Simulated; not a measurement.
Cubic Cu₃N was calculated with r²SCAN (PAW).

Excerpt of the program's output:

```
WARN output.stress: scf.convergence.dr2_threshold = 1e-7 eV (the SCF's general default) is looser than the 4e-10 eV advised for a printed stress (1e-10 eV for …
Relaxation: its limit of steps is 80 (relax.max_steps)
Crystal: 4 atoms, lattice volume = 55.362 Å³
Basis set: ecut = 560 eV, 1743 PW (Γ), exchange–correlation on 90×90×90 points (27 copies of the dense FFT grid, shifted against one another)
Bands: 38, of which v1, the nominal top of the filled ones, is band 31 counted from 1 (30 counted from 0)
Symmetry: 48 space group operations
Space group: Pm-3m (ITA 221), of the structure as read, at distance tolerance 3.8e-5 Å
k-points: 56 of 1000
Initial density: superposition of atomic densities (chi_scale 0.1, normalization cell, long waves kept (reshape's long-wave potential 0.01 eV rms))
Functional: x = r2scan, c = r2scan; τ floored in thin density (d = 2e-4 eV/Å³)
SCF iter   1: F=—  HF=-20278.152973 eV  |F-HF|=—  |Δ(HF+E_count)|=         —  Δρ=1.14e-1  dr2=4.58e0  dr2_τ=2.71e-1
SCF iter   2: F=—  HF=-20279.771863 eV  |F-HF|=—  |Δ(HF+E_count)|=    1.62e0  Δρ=1.57e-1  dr2=7.54e0  dr2_τ=1.40e-1
  ...
SCF 1 converged in 9 iterations: F = -20277.626187 eV  dr2 = 1.90e-8
relax step   1: F+E_penalty+E_count = -20277.62618709 eV  Δ(F+E_penalty+E_count) = +0.000e0 eV  max|allowed force component| = 2.626e-29 eV/Å  Δτ_max = 0.0000 Å  (9 SCF iters, accepted)
Crystal: 4 atoms, lattice volume = 55.362 Å³
Initial density: handed on by an earlier stage of this run
SCF iter   1: F=—  HF=-20277.626187 eV  |F-HF|=—  |Δ(HF+E_count)|=         —  Δρ=5.82e-6  dr2=1.90e-8  dr2_τ=8.31e-10
SCF iter   2: F=-20277.626187 eV  HF=-20277.626187 eV  |F-HF|=1.92e-9  |Δ(HF+E_count)|=   3.31e-9  Δρ=3.62e-6  dr2=6.86e-9  dr2_τ=2.76e-10
SCF 2 converged in 2 iterations: F = -20277.626187 eV  dr2 = 6.86e-9
SCF converged after 2 iterations
Free energy (F): -20277.626187 eV
Internal energy: -20277.626187 eV  (E = F + TS)
E sigma→0 (E₀):  -20277.626187 eV
Fermi energy:    10.935252 eV
--- Forces (eV/Å), atoms counted from 1 ---
  atom   1  Cu     0.00000000    -0.00000000     0.00000000
  atom   2  Cu     0.00000000     0.00000000     0.00000000
  atom   3  Cu     0.00000000     0.00000000     0.00000000
  atom   4  N      0.00000000     0.00000000    -0.00000000
--- Stress (GPa, compression-positive) ---
       -2.440017       0.000000       0.000000
        0.000000      -2.440017       0.000000
        0.000000       0.000000      -2.440017
  P = ⅓ Tr σ = -2.4400 GPa (-24.400 kbar)
```

### Question
Write an input file that produces this run.

### Answer
Several could match; the one computed here: 
Input:
```yaml
crystal:
  lattice:
    - [3.8112663133, 0.0, 0.0]
    - [0.0, 3.8112663133, 0.0]
    - [0.0, 0.0, 3.8112663133]
  atoms:
    - { symbol: Cu, position: [0.5, 0.0, 0.0] }
    - { symbol: Cu, position: [0.0, 0.5, 0.0] }
    - { symbol: Cu, position: [0.0, 0.0, 0.5] }
    - { symbol: N, position: [0.0, 0.0, 0.0] }
basis:
  ecutwfc: 560
  ecutrho_ratio: 4
  xc_grid: 3
kpoints:
  mp_grid: { grid: [10, 10, 10] }
hamiltonian:
  xc: r2scan
  dispersion: none
  pseudopotentials: { paw: { folder: ./paw }, kind: paw }
scf:
  occupations: { method: fermi_dirac, width: 0.01 }
output:
  forces: true
  stress: true
  eigenvalues: true
relax:
  f_tol: 0.004
  escape_saddle: false
  max_steps: 80
```

The cell is one volume of an energy–volume scan, off the minimum.

The PAW data were made under PBE.

The result took around 16 core-seconds (rough).

The program is an electronic-structure code.
